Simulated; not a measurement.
# Nudged elastic band run: C₂H₄FNO

Input file:

```yaml
crystal:
  periodic: [false, false, false]
  atoms:
    - { symbol: O, position_ang: [-1.0891, -0.427018, 1.621444] }
    - { symbol: C, position_ang: [-0.314574, 0.452324, 1.267309] }
    - { symbol: "N", position_ang: [0.302624, 0.469032, 0.051292] }
    - { symbol: C, position_ang: [0.07411, -0.585546, -0.919482] }
    - { symbol: F, position_ang: [0.826906, -0.300584, -2.031669] }
    - { symbol: H, position_ang: [-0.03134, 1.337467, 1.906216] }
    - { symbol: H, position_ang: [0.947811, 1.216441, -0.21463] }
    - { symbol: H, position_ang: [-1.004333, -0.63499, -1.196001] }
    - { symbol: H, position_ang: [0.376497, -1.573427, -0.501579] }
basis:
  gaussian: { orbitals: def2-SVP }
hamiltonian:
  xc: pbe
  dispersion: d4
neb:
  order_check: false
  images: 2
  f_tol: 0.05
  max_iterations: 60
  initial_path: idpp
  climbing: true
  final_atoms:
    - { symbol: O, position_ang: [-1.59073972, 0.1509502, 1.22486628] }
    - { symbol: C, position_ang: [-0.46264333, 0.60115527, 1.14350793] }
    - { symbol: "N", position_ang: [0.47477023, 0.22957066, 0.19818871] }
    - { symbol: C, position_ang: [0.16435668, -0.64138188, -0.8891343] }
    - { symbol: F, position_ang: [-0.10722675, 0.06063043, -2.05639536] }
    - { symbol: H, position_ang: [-0.0450548, 1.36471967, 1.86063983] }
    - { symbol: H, position_ang: [1.36895863, 0.72535047, 0.19321564] }
    - { symbol: H, position_ang: [-0.73618252, -1.21993938, -0.59800127] }
    - { symbol: H, position_ang: [1.02236258, -1.31735644, -1.09398746] }
```

Run as:

```bash
$ dft run input.yaml --threads 1 --pin off --max-ram 2048MiB --backend cpu --events-out ev --progress --plain --runs-dir out
```

Output, in part (warnings, iteration lines, the closing report on the highest movable image, with atoms numbered from 0):

```
NEB end point (image 0): max|allowed force component| = 7.923e-3 eV/Å (the criterion of neb.relax_end_points is 1.000e-2)
NEB end point (image 3): max|allowed force component| = 7.604e-3 eV/Å (the criterion of neb.relax_end_points is 1.000e-2)
NEB iter   1: max|band force component| = 8.706e-1 eV/Å  barrier→ = 0.0115 eV  barrier← = 0.2091 eV  Δτ_max = 0.0538 Å  (115 SCF iters)
NEB iter   2: max|band force component| = 4.774e-1 eV/Å  barrier→ = -0.0392 eV  barrier← = 0.1584 eV  CI = image 1  Δτ_max = 0.1566 Å  (61 SCF iters)
NEB iter   3: max|band force component| = 1.956e-1 eV/Å  barrier→ = -0.0117 eV  barrier← = 0.1859 eV  CI = image 1  Δτ_max = 0.1034 Å  (68 SCF iters)
NEB iter   4: max|band force component| = 5.457e-1 eV/Å  barrier→ = 0.0178 eV  barrier← = 0.2154 eV  CI = image 1  Δτ_max = 0.0450 Å  (61 SCF iters)
NEB iter   5: max|band force component| = 1.978e-1 eV/Å  barrier→ = -0.0014 eV  barrier← = 0.1962 eV  CI = image 1  Δτ_max = 0.0479 Å  (61 SCF iters)
NEB iter   6: max|band force component| = 1.478e-1 eV/Å  barrier→ = 0.0006 eV  barrier← = 0.1982 eV  CI = image 1  Δτ_max = 0.0251 Å  (60 SCF iters)
NEB iter   7: max|band force component| = 8.821e-2 eV/Å  barrier→ = 0.0006 eV  barrier← = 0.1982 eV  CI = image 1  Δτ_max = 0.0123 Å  (61 SCF iters)
NEB iter   8: max|band force component| = 6.179e-2 eV/Å  barrier→ = 0.0003 eV  barrier← = 0.1978 eV  CI = image 1  Δτ_max = 0.0195 Å  (61 SCF iters)
NEB iter   9: max|band force component| = 3.688e-2 eV/Å  barrier→ = 0.0003 eV  barrier← = 0.1979 eV  CI = image 1  Δτ_max = 0.0000 Å  (122 SCF iters)
Total energy: -8377.67500771 eV, -307.8738779411 hartree
Atom 0 at    -1.194807    -0.330137     1.563988 Å, force    -0.000869    -0.005423     0.000000 eV/Å
Atom 1 at    -0.377033     0.514892     1.223843 Å, force    -0.009471     0.015623     0.020568 eV/Å
Atom 2 at     0.303232     0.472371     0.042892 Å, force     0.012607    -0.030428    -0.023398 eV/Å
Atom 3 at     0.110543    -0.623868    -0.889439 Å, force    -0.017909     0.004206     0.015709 eV/Å
Atom 4 at     0.940893    -0.412077    -1.961192 Å, force     0.015553     0.001230    -0.015472 eV/Å
Atom 5 at    -0.104592     1.413681     1.848395 Å, force     0.006836     0.003453    -0.012778 eV/Å
Atom 6 at     1.000838     1.176956    -0.207181 Å, force    -0.007968     0.013644     0.018247 eV/Å
Atom 7 at    -0.948495    -0.661763    -1.233982 Å, force    -0.000947     0.001432     0.002528 eV/Å
Atom 8 at     0.358023    -1.596358    -0.404424 Å, force     0.002167    -0.003737    -0.005405 eV/Å
Dipole moment:     0.348271     0.300412    -0.198292 e Å
```

It converged. The top lies less than 8 meV above the higher end, about what the thresholds resolve: that end is a shoulder or a very shallow well. Another band between the same ends (7 images) ends at a top of the same energy, where a vibrational analysis finds 1 clearly imaginary mode. So few images can step over the top or miss a turn of the path.

Final band (atoms are numbered from 1 in the order of the input):

| image | path coordinate (Å) | energy (kJ/mol) | dihedral C2–N3–C4–F5 (°) |
| --- | --- | --- | --- |
| 0 | 0.00 | 0.0 | -180 |
| 1 | 0.02 | 0.0 | -179 |
| 2 | 1.06 | -9.3 | 142 |
| 3 | 2.10 | -19.1 | 98 |

Run time: 26 s on 1 thread of Intel(R) Xeon(R) 6975P-C (Granite Rapids), with other jobs on the host, peak memory 0.13 GiB.
